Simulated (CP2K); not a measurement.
**HOF (hypofluorous acid): a chain of runs**

Aim: energy and forces (singlet HOF, PBE/def2-SVP), then energy and gradient (singlet HOF, PBE/def2-SVP), then energy and gradient (singlet HOF, PBE/def2-SVP), then energy and forces (singlet HOF, PBE/def2-SVP), then energy and gradient (singlet HOF, PBE/def2-SVP), then energy and gradient (singlet HOF, PBE/def2-SVP) of FHO. The setting varied is the vacuum round the molecule. 

The results are computed with CP2K 2026.2.

4 further runs of the same task are left out: 4 set aside as unsound or not needed.

**1. The structure to begin with**

HOF: 3 atoms, total charge 0, spin state singlet. As SMILES, `OF`. Geometry: relaxed at GFN2-xTB.

Bond lengths: O1–F2 1.386 Å, O1–H3 0.971 Å. Angles: F2–O1–H3 102.3°.

**2. Energy and gradient at PBE/def2-SVP (run 1)**

The input, calc.inp:

```
&GLOBAL
    PROJECT calc
    RUN_TYPE ENERGY_FORCE
    PRINT_LEVEL MEDIUM
&END GLOBAL

&FORCE_EVAL
    METHOD Quickstep
    &DFT
        BASIS_SET_FILE_NAME ./def2_svp.basis
        POTENTIAL_FILE_NAME POTENTIAL
        &QS
            METHOD GAPW
            EPS_DEFAULT 1.0E-10
        &END QS
        &MGRID
            CUTOFF 280
            REL_CUTOFF 50
            NGRIDS 4
        &END MGRID
        &POISSON
            PERIODIC NONE
            POISSON_SOLVER MT
            &MT
                ALPHA 7
                REL_CUTOFF 1.5
            &END MT
        &END POISSON
        &SCF
            SCF_GUESS ATOMIC
            EPS_SCF 1.0E-06
            MAX_SCF 50
            &OT
                MINIMIZER DIIS
                PRECONDITIONER FULL_ALL
            &END OT
            &OUTER_SCF
                EPS_SCF 1.0E-06
                MAX_SCF 8
            &END OUTER_SCF
        &END SCF
        &XC
            &XC_FUNCTIONAL PBE
            &END XC_FUNCTIONAL
        &END XC
        &PRINT
            &MOMENTS
                PERIODIC F
                REFERENCE COM
                MAX_MOMENT 1
            &END MOMENTS
            &MO_CUBES
                NLUMO 5
                NHOMO -1
                WRITE_CUBE F
            &END MO_CUBES
            &HIRSHFELD OFF
            &END HIRSHFELD
        &END PRINT
    &END DFT
    &SUBSYS
        &CELL
            ABC 8.6 9.8 8.4
            PERIODIC NONE
        &END CELL
        &COORD
            O      0.414430    -0.197140     0.208800
            F     -0.212000     1.020440    -0.004820
            H     -0.202430    -0.823300    -0.203980
        &END COORD
        &TOPOLOGY
            &CENTER_COORDINATES
            &END CENTER_COORDINATES
        &END TOPOLOGY
        &KIND O
            BASIS_SET def2-SVP
            POTENTIAL ALL
        &END KIND
        &KIND F
            BASIS_SET def2-SVP
            POTENTIAL ALL
        &END KIND
        &KIND H
            BASIS_SET def2-SVP
            POTENTIAL ALL
        &END KIND
    &END SUBSYS
    &PRINT
        &FORCES ON
        &END FORCES
    &END PRINT
&END FORCE_EVAL
```

Launch:

```
$ OMP_NUM_THREADS=2 cp2k.psmp -i calc.inp -o calc.out
```

Standard output:

```text
CP2K| version string:                                       CP2K version 2026.2
[...]
 GLOBAL| Method name                                                        CP2K
[...]
 GLOBAL| Run type                                                   ENERGY_FORCE
[...]
 DFT| Spin restricted Kohn-Sham (RKS) calculation                            RKS
 DFT| Multiplicity                                                             1
[...]
 DFT| Charge                                                                   0
[...]
 FUNCTIONAL| PBE:
 QS| Method:                                                                GAPW
[...]
 QS| Density cutoff [a.u.]:                                                140.0
[...]
 QS| Relative density cutoff [a.u.]:                                        25.0
[...]
                             - Atoms:                                          3
[...]
                             - Spherical basis functions:                     33
[...]
 Number of electrons:                                                         18
[...]
     1 OT DIIS     0.15E+00    0.5     0.63423327      -163.1945984009 -1.63E+02
[...]
    44 OT DIIS     0.15E+00    0.3     0.00000086      -175.2245744695 -2.52E-10
  *** SCF run converged in    44 steps ***
[...]
  Overlap energy of the core charge distribution:               0.00000003556665
  Self energy of the core charge distribution:               -178.88398387153612
  Core Hamiltonian energy:                                    -10.60996663162242
  Hartree energy:                                              41.21068192233908
  Exchange-correlation energy:                                 -7.28833347392741
[...]
 HOMO - LUMO gap [eV] :    4.732477
 ENERGY| Total FORCE_EVAL ( QS ) energy [hartree]           -175.224574469624258
[...]
```

Run time: 16 s. Hardware: 2 threads of Intel Xeon Platinum 8488C (Sapphire Rapids), shared host; peak memory 0.56 GiB.

**3. The distorted shape: energy and forces at PBE/def2-SVP (run 2)**

The input, mol.inp:

```
&GLOBAL
    PROJECT mol
    RUN_TYPE ENERGY_FORCE
    PRINT_LEVEL MEDIUM
&END GLOBAL

&FORCE_EVAL
    METHOD Quickstep
    &DFT
        BASIS_SET_FILE_NAME ./def2_svp.basis
        POTENTIAL_FILE_NAME POTENTIAL
        CHARGE 0
        MULTIPLICITY 1
        &QS
            METHOD GAPW
            EPS_DEFAULT 1.0E-10
        &END QS
        ! real-space grids
        &MGRID
            CUTOFF 280
            REL_CUTOFF 50
            NGRIDS 4
        &END MGRID
        ! no periodic images
        &POISSON
            PERIODIC NONE
            POISSON_SOLVER MT
            &MT
                ALPHA 7
                REL_CUTOFF 1.5
            &END MT
        &END POISSON
        &SCF
            SCF_GUESS ATOMIC
            EPS_SCF 1.0E-06
            MAX_SCF 50
            &OT ON
                MINIMIZER DIIS
                PRECONDITIONER FULL_ALL
            &END OT
            &OUTER_SCF
                EPS_SCF 1.0E-06
                MAX_SCF 8
            &END OUTER_SCF
        &END SCF
        ! functional
        &XC
            &XC_FUNCTIONAL PBE
            &END XC_FUNCTIONAL
        &END XC
        ! extra output
        &PRINT
            &MOMENTS
                PERIODIC F
                REFERENCE COM
                MAX_MOMENT 1
            &END MOMENTS
            &MO_CUBES
                NLUMO 5
                NHOMO -1
                WRITE_CUBE F
            &END MO_CUBES
            &HIRSHFELD OFF
            &END HIRSHFELD
        &END PRINT
    &END DFT
    &SUBSYS
        ! box in angstrom
        &CELL
            ABC [angstrom] 9 10.2 8.7
            PERIODIC NONE
        &END CELL
        &COORD
            O      0.784537     0.178547     0.456462
            F      0.158107     1.396127     0.242842
            H     -0.202430    -0.823300    -0.203980
        &END COORD
        &TOPOLOGY
            &CENTER_COORDINATES
            &END CENTER_COORDINATES
        &END TOPOLOGY
        &KIND O
            BASIS_SET def2-SVP
            POTENTIAL ALL
        &END KIND
        &KIND F
            BASIS_SET def2-SVP
            POTENTIAL ALL
        &END KIND
        &KIND H
            BASIS_SET def2-SVP
            POTENTIAL ALL
        &END KIND
    &END SUBSYS
    ! extra output
    &PRINT
        &FORCES ON
        &END FORCES
    &END PRINT
&END FORCE_EVAL
```

Launch:

```
$ OMP_NUM_THREADS=2 cp2k.psmp mol.inp > mol.out
```

Standard output:

```text
CP2K| version string:                                       CP2K version 2026.2
[...]
 GLOBAL| Method name                                                        CP2K
[...]
 GLOBAL| Run type                                                   ENERGY_FORCE
[...]
 DFT| Spin restricted Kohn-Sham (RKS) calculation                            RKS
 DFT| Multiplicity                                                             1
[...]
 DFT| Charge                                                                   0
[...]
 FUNCTIONAL| PBE:
 QS| Method:                                                                GAPW
[...]
 QS| Density cutoff [a.u.]:                                                140.0
[...]
 QS| Relative density cutoff [a.u.]:                                        25.0
[...]
                             - Atoms:                                          3
[...]
                             - Spherical basis functions:                     33
[...]
 Number of electrons:                                                         18
[...]
     1 OT DIIS     0.15E+00    0.6     0.94405802      -157.7449271056 -1.58E+02
[...]
     6 OT DIIS     0.15E+00    0.3     0.00000075      -175.1384859675 -2.02E-10
  *** SCF run converged in     6 steps ***
[...]
  Overlap energy of the core charge distribution:               0.00000000000006
  Self energy of the core charge distribution:               -178.88398387153612
  Core Hamiltonian energy:                                    -11.03881680256912
  Hartree energy:                                              41.58731549665717
  Exchange-correlation energy:                                 -7.13427521544740
[...]
 HOMO - LUMO gap [eV] :    2.131538
 ENERGY| Total FORCE_EVAL ( QS ) energy [hartree]           -175.138485967540845
[...]
```

Wall time 23 s (2 threads of Intel Xeon Platinum 8488C (Sapphire Rapids), shared host); peak memory 0.61 GiB.

Runs 3 to 5 aren't shown in full; the table further down has their settings and results.

**4. The distorted shape: energy and forces at PBE/def2-SVP (run 6)**

The input, gas.inp:

```
&GLOBAL
 PROJECT_NAME gas
 RUN_TYPE ENERGY_FORCE
 PRINT_LEVEL MEDIUM
&END

&FORCE_EVAL
 METHOD QS
 &DFT
  BASIS_SET_FILE_NAME ./def2_svp.basis
  POTENTIAL_FILE_NAME POTENTIAL
  ! Quickstep
  &QS
   METHOD GAPW
   EPS_DEFAULT 1.0E-10
  &END
  &MGRID
   CUTOFF 280
   REL_CUTOFF 50
   NGRIDS 4
  &END
  &POISSON
   PERIODIC NONE
   POISSON_SOLVER MT
   &MT
    ALPHA 7
    REL_CUTOFF 1.5
   &END
  &END
  &SCF
   SCF_GUESS ATOMIC
   EPS_SCF 1.0E-06
   MAX_SCF 50
   &OT
    MINIMIZER DIIS
    PRECONDITIONER FULL_ALL
   &END
   &OUTER_SCF
    EPS_SCF 1.0E-06
    MAX_SCF 8
   &END
  &END
  &XC
   &XC_FUNCTIONAL PBE
   &END
  &END
  ! extra output
  &PRINT
   &MOMENTS
    PERIODIC F
    REFERENCE COM
    MAX_MOMENT 1
   &END
   &MO_CUBES
    NLUMO 5
    NHOMO -1
    WRITE_CUBE F
   &END
   &HIRSHFELD OFF
   &END
  &END
 &END
 &SUBSYS
  &CELL
   ABC 14 15.2 13.7
   PERIODIC NONE
  &END
  &COORD
   O      0.784537     0.178547     0.456462
   F      0.158107     1.396127     0.242842
   H     -0.202430    -0.823300    -0.203980
  &END
  &TOPOLOGY
   &CENTER_COORDINATES
   &END
  &END
  &KIND O
   BASIS_SET def2-SVP
   POTENTIAL ALL
  &END
  &KIND F
   BASIS_SET def2-SVP
   POTENTIAL ALL
  &END
  &KIND H
   BASIS_SET def2-SVP
   POTENTIAL ALL
  &END
 &END
 ! extra output
 &PRINT
  &FORCES ON
  &END
 &END
&END
```

Launch:

```
$ OMP_NUM_THREADS=2 cp2k.psmp -i gas.inp -o gas.out
```

Standard output:

```text
CP2K| version string:                                       CP2K version 2026.2
[...]
 GLOBAL| Method name                                                        CP2K
[...]
 GLOBAL| Run type                                                   ENERGY_FORCE
[...]
 DFT| Spin restricted Kohn-Sham (RKS) calculation                            RKS
 DFT| Multiplicity                                                             1
[...]
 DFT| Charge                                                                   0
[...]
 FUNCTIONAL| PBE:
 QS| Method:                                                                GAPW
[...]
 QS| Density cutoff [a.u.]:                                                140.0
[...]
 QS| Relative density cutoff [a.u.]:                                        25.0
[...]
                             - Atoms:                                          3
[...]
                             - Spherical basis functions:                     33
[...]
 Number of electrons:                                                         18
[...]
     1 OT DIIS     0.15E+00    2.5     0.94405804      -157.7449241116 -1.58E+02
[...]
     6 OT DIIS     0.15E+00    1.9     0.00000034      -175.1384863690 -3.09E-10
  *** SCF run converged in     6 steps ***
[...]
  Overlap energy of the core charge distribution:               0.00000000000006
  Self energy of the core charge distribution:               -178.88398387153612
  Core Hamiltonian energy:                                    -11.03884052585847
  Hartree energy:                                              41.58732756354235
  Exchange-correlation energy:                                 -7.13426623242157
[...]
 HOMO - LUMO gap [eV] :    2.131711
 ENERGY| Total FORCE_EVAL ( QS ) energy [hartree]           -175.138486369042340
[...]
```

Wall time 2 min (2 threads of Intel Xeon Platinum 8488C (Sapphire Rapids), shared host); peak memory 1.7 GiB.

**5. All runs side by side**

```
run  vacuum round the molecule                cell       partner  energy (Eh)  dipole moment (D)  HOMO energy (eV)  LUMO energy (eV)  wall time
  1                          4     (8.6, 9.8, 8.4)          base  -175.224574               1.93             -6.41             -1.68       16 s
  2                          4      (9, 10.2, 8.7)  O1–H3 1.55 Å  -175.138486               1.82             -6.23             -4.10       23 s
  3                          5  (10.6, 11.8, 10.4)          base  -175.224566               1.93             -6.41             -1.68       26 s
  4                          5    (11, 12.2, 10.7)  O1–H3 1.55 Å  -175.138488               1.82             -6.23             -4.10       47 s
  5                        6.5  (13.6, 14.8, 13.4)          base  -175.224593               1.93             -6.42             -1.68       85 s
  6                        6.5    (14, 15.2, 13.7)  O1–H3 1.55 Å  -175.138486               1.82             -6.23             -4.10      2 min
```

**6. Outcome**

| quantity | value |
| --- | --- |
| distorted shape, run 6: total energy | -175.13849 Eh |
| distorted shape, run 6: dipole moment | 1.82 D |
| distorted shape, run 6: HOMO energy | -6.23 eV |
| distorted shape, run 6: LUMO energy | -4.10 eV |
| distorted shape, run 6: HOMO–LUMO gap | 2.13 eV |
| distorted shape, run 6: largest force on an atom | 4.615 eV/Å |
| energy change with the O1–H3 bond stretched from 0.971 to 1.554 Å (run 1, vacuum round the molecule 4) | 2.343 eV |
| energy change with the O1–H3 bond stretched from 0.971 to 1.554 Å (run 3, vacuum round the molecule 5) | 2.342 eV |
| energy change with the O1–H3 bond stretched from 0.971 to 1.554 Å (run 5, vacuum round the molecule 6.5) | 2.343 eV |

**Reading.** With the O1–H3 bond stretched from 0.971 to 1.554 Å the energy rises by 2.34 eV (54 kcal/mol). The first shape isn't relaxed at this level, so the change isn't measured from a minimum. A restricted reference can't describe the breaking bond well at this length. All runs together took 5.3 min, the longest 2 min.
